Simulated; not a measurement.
A first try at a composite energy at a relaxed geometry of H3PS, SMILES PS, using the program through its Python package.

Contents of `h3ps.xyz`:
```text
5

P    -0.60810   -0.47770    0.37610
S     0.41070    1.19100   -0.44000
H     0.31760   -1.41920    0.23400
H    -1.26830   -0.81410   -0.81400
H     1.19800    1.44640    0.60240
```

The script, `run_composite.py`:
```python
import itertools

import dft as az
from ase.data import atomic_numbers, covalent_radii
import numpy as np


def main() -> None:
    molecule = az.Crystal.molecule_from_extxyz("h3ps.xyz")

    base = molecule.calculation()
    base = base.basis(gaussian="def2-SVP")
    base = base.functional("r2scan")
    base = base.spin("collinear", total=1)
    symbols = [site.symbol for site in molecule.cartesian_sites]
    start = np.array([site.position_ang for site in molecule.cartesian_sites], dtype=float)
    rep = base.relax(force_tolerance=0.01, max_steps=30).run(threads=1, backend="cpu").report
    end = np.array(rep["positions_ang"])
    radius = [covalent_radii[atomic_numbers[s]] for s in symbols]
    span = lambda where, i, j: np.linalg.norm(where[i] - where[j])
    bonded = [(i, j) for i, j in itertools.combinations(range(len(symbols)), 2) if min(span(start, i, j), span(end, i, j)) < 1.2 * (radius[i] + radius[j])]
    print("pair        before    after (A)")
    for i, j in bonded:
        print(f"{symbols[i]}{i}-{symbols[j]}{j}".ljust(10), f"{span(start, i, j):8.4f} {span(end, i, j):8.4f}")

    minimum = az.Crystal.molecule()
    for symbol, place in zip(symbols, end):
        minimum = minimum.atom(symbol, place.tolist())
    at_minimum = minimum.calculation().spin("collinear", total=1)
    level = lambda method, basis: at_minimum.basis(gaussian=basis).correlation(method).run(threads=1, backend="cpu").report
    small, large, cluster = level("mp2", "cc-pVDZ"), level("mp2", "cc-pVTZ"), level("ccsd_t", "cc-pVDZ")
    corr = lambda each: (each["free_energy_ev"] - each["reference_energy_ev"]) / 27.211386246
    mp2_limit = (27 * corr(large) - 8 * corr(small)) / 19
    pieces = {"HF / cc-pVTZ": large["reference_energy_ev"] / 27.211386246, "MP2 correlation, DZ-TZ limit": mp2_limit, "CCSD(T) - MP2 / cc-pVDZ": corr(cluster) - corr(small)}
    for name, value in pieces.items():
        print(f"{name:32s} {value:14.6f} Ha")
    print(f"{'sum':32s} {sum(pieces.values()):14.6f} Ha")
    print("T1 diagnostic", round(cluster["correlation"]["coupled_cluster"]["t1_diagnostic"], 4))


if __name__ == "__main__":
    main()
```

Running `python run_composite.py` prints:
```text
Traceback (most recent call last):
  File "run_composite.py", line 42, in <module>
    main()
    ~~~~^^
  File "run_composite.py", line 17, in main
    rep = base.relax(force_tolerance=0.01, max_steps=30).run(threads=1, backend="cpu").report
          ~~~~~~~~~~~~~~~~~~~~~~~~~~~~~~~~~~~~~~~~~~~~~~~~~~^^^^^^^^^^^^^^^^^^^^^^^^^^
  ...
dft.GaussianBasisError: a molecule whose nuclei and cores have a total charge of 34 cannot have a net charge of 0 together with 1 unpaired electrons
```
(Library frames cut from the traceback.)

What is wrong, and how is it mended?

The fault: the count of unpaired electrons doesn't fit the count of electrons. The cap on steps that the faulty run carried goes too. The change:

```diff
--- before
+++ after
@@ -13,6 +13,5 @@
     base = base.functional("r2scan")
-    base = base.spin("collinear", total=1)
     symbols = [site.symbol for site in molecule.cartesian_sites]
     start = np.array([site.position_ang for site in molecule.cartesian_sites], dtype=float)
-    rep = base.relax(force_tolerance=0.01, max_steps=30).run(threads=1, backend="cpu").report
+    rep = base.relax(force_tolerance=0.01).run(threads=1, backend="cpu").report
     end = np.array(rep["positions_ang"])
@@ -28,3 +27,3 @@
         minimum = minimum.atom(symbol, place.tolist())
-    at_minimum = minimum.calculation().spin("collinear", total=1)
+    at_minimum = minimum.calculation()
     level = lambda method, basis: at_minimum.basis(gaussian=basis).correlation(method).run(threads=1, backend="cpu").report
```

With that change:

```console
$ python run_composite.py
pair        before    after (A)
P0-S1        2.1186   2.1442
P0-H2        1.3280   1.4301
P0-H3        1.4019   1.4300
S1-H4        1.3310   1.3511
HF / cc-pVTZ                        -740.052980 Ha
MP2 correlation, DZ-TZ limit          -0.370693 Ha
CCSD(T) - MP2 / cc-pVDZ               -0.047430 Ha
sum                                 -740.471103 Ha
T1 diagnostic 0.0105
```

Reading the output:
- Total energies depend on the basis set; only differences at equal settings carry meaning.
- The sum leaves out core correlation, relativity, the Hartree-Fock basis error and zero-point energy; a DZ-TZ extrapolation is rough.
- Inner cores stay frozen, so this is valence correlation.
- For Al to Cl the sets with a tight d function, cc-pV(X+d)Z, are usual.
- Finished in 18 s on 1 thread of Arm Neoverse V1 (shared host), peak memory 0.22 GiB.
